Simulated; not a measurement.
# Reading a saddle point

A first-order saddle point of SiH₄SO, closed shell, PBE0-D4/def2-TZVP, with one imaginary mode of 523i cm⁻¹:

Si1  (-0.685, -0.131, 0.575)
S2  (1.520, 0.017, -0.428)
O3  (-1.024, 1.267, 0.001)
H4  (0.620, 1.113, -0.550)
H5  (-1.208, -1.397, -0.010)
H6  (-0.325, -0.354, 2.001)
H7  (1.103, -0.516, -1.589)
(Å)

Basis: def2-TZVPP and def2-QZVPP; cores frozen in the correlated methods. Extrapolation: Hartree–Fock as exp(−7.88 √X), correlation as X^−2.97.

Task: Which contacts change along the imaginary mode, and what lies on either side? (Judge from chemistry; the calculation decides.)

Result: By the calculation: The step is SiH₄SO ([OH][SiH2][SH]) → SiH₂O ([O][SiH2]) + H₂S (still joined by a long Si–S bond), with the molecules in contact on both sides. Shortening one way: S2–H4; lengthening the same way: Si1–S2, O3–H4.
| pair | one side (Å) | saddle (Å) | other side (Å) |
| --- | --- | --- | --- |
| S2–H4 | 3.33 | 1.42 | 1.35 |
| Si1–S2 | 2.13 | 2.43 | 2.51 |
| O3–H4 | 0.96 | 1.74 | 3.04 |

Task: Which side is lower, and how far does the saddle lie above each? (To be estimated.)

Result: By the calculation: The side with Si1–S2, O3–H4 short is lower by 50.44 kcal/mol; the saddle lies 54.34 kcal/mol above it and 3.90 kcal/mol above the other (CCSD(T) at an estimated basis limit (MP2 extrapolated from triple and quadruple zeta, plus CCSD(T) − MP2 in triple zeta); electronic energies).

No T1 diagnostic of these runs exceeds 0.017.

Labels in which every atom is bracketed show which atoms are joined, not bond orders.

For scale, one of the runs: CCSD(T)/def2-TZVPP, 171 basis functions, launched by `dft run in.yaml --threads 2 --pin off --events-out ev --progress --plain --max-ram 4352MiB`. Time: 33 s of wall clock on 2 CPU threads of an Arm Neoverse V1; the host was shared. Peak host memory: 1.4 GiB.
